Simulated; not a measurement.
A run for the program: R-r2SCAN/def2-TZVPPD on CH6Si (SMILES C[SiH3]) with ghost functions, monomers drawn apart or pushed together. Files ending in .json are basis or fitting sets from the Basis Set Exchange.

Input:
```yaml
crystal:
  periodic: [false, false, false]
  atoms:
    - {symbol: C, position_ang: [-1.25872029, 0.31449486, 3.59209512]}
    - {symbol: Si, position_ang: [0.49246235, -0.08573040, 4.13478713]}
    - {symbol: H, position_ang: [-1.42131194, 1.39342246, 3.56722972]}
    - {symbol: H, position_ang: [-1.98398002, -0.12059365, 4.28224144]}
    - {symbol: H, position_ang: [-1.46668984, -0.08140194, 2.59700091]}
    - {symbol: H, position_ang: [1.48245400, 0.56984396, 3.24769835]}
    - {symbol: H, position_ang: [0.72941423, -1.54911702, 4.09865855]}
    - {symbol: H, position_ang: [0.72247309, 0.39097375, 5.52080737]}
basis:
  gaussian:
    orbitals: def2-TZVPPD.json
    ghost_atoms:
      - {symbol: Ge, position_ang: [0.18697764, -0.15005688, 0.20538804]}
      - {symbol: H, position_ang: [0.70287154, -1.19526948, 1.20462870]}
      - {symbol: H, position_ang: [0.86880589, -0.35826398, -1.15466851]}
      - {symbol: H, position_ang: [0.49694520, 1.25767441, 0.73187328]}
      - {symbol: H, position_ang: [-1.33266865, -0.31165876, 0.04504240]}
hamiltonian:
  xc: {name: r2SCAN}
scf: {lower_state_search: off}
```

Program output:

```
Functional definition: r2SCAN
[...]
these checks for a lower state are left out or cut short: stability, starts, cluster_reference, orbital_swaps, neighbouring_geometries, increment
integrals: 0.31 GiB planned
1409 factors; their error is unknown
mean field: 1.90 GiB planned
mean field evaluation 1: about -9005.1479 eV, gradient 5.4e1 eV
mean field evaluation 2: about -8999.5695 eV, gradient 6.5e1 eV
mean field evaluation 4: about -9011.7139 eV, gradient 1.4e0 eV
mean field evaluation 8: about -9011.6908 eV, gradient 4.6e-1 eV
mean field evaluation 16: about -9011.6911 eV, gradient 9.0e-6 eV
mean field -9011.69108714 eV, -331.1735391087 hartree, gradient 9.0e-6 eV, S^2 0.000000; 0 other end points of the search recorded, 0 dependent functions left out
reference -9011.69110094 eV, -331.1735396160 hartree; 13, 13 occupied and 296, 296 virtual orbitals, 1409 factors
Total energy: -9011.69110094 eV, -331.1735396160 hartree
Checks for a lower state left out: stability, starts, cluster_reference, orbital_swaps, neighbouring_geometries, increment
```

The calculation finished and met its thresholds.

Cost: around 5 core-seconds (rough).
